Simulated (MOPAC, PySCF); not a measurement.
Noncovalent pair: C2H4 (SMILES C=C) (first 6 atoms) with C2H4 (SMILES C=C); geometry from B3LYP-D3(BJ)/def2-TZVP, rigid monomers moved along the line of their centres of mass till H5···H12 is 2.90 Å.
(charge 0, multiplicity 1):
```xyz
12

C      0.72256     0.10537     0.54329
C     -0.56149    -0.21802     0.49865
H      1.31211     0.21835    -0.35854
H      1.23772     0.27087     1.48170
H     -1.15373    -0.33156     1.39853
H     -1.07401    -0.38261    -0.44149
C     -0.25808     0.70965     4.64163
C      0.06463    -0.57429     4.69368
H     -0.35800     1.23585     3.70007
H     -0.43589     1.28810     5.54020
H      0.16376    -1.09785     5.63692
H      0.24288    -1.15543     3.79705
```

Interaction energies are E(AB) − E(A) − E(B) at the monomers' geometry in the complex; basis-set methods are counterpoise corrected. Rows marked so take none.

Rows in 6-31G* carry no dispersion term and start afresh at each structure (6-31G* with six Cartesian d functions). The state that AM1, PM7 reach isn't checked; PM7 holds dispersion and hydrogen-bond terms.

Codes used: MOPAC for AM1, PM7 (differences of heats of formation); PySCF for 6-31G* rows. Values without a source in brackets are computed.

Question: What interaction energy does PM7 give?

Answer: -43 meV

Question: What is the computed interaction energy (HF/6-31G* (no counterpoise))?

Answer: -16 meV

Question: What is the computed interaction energy (AM1)?

Answer: 0 meV
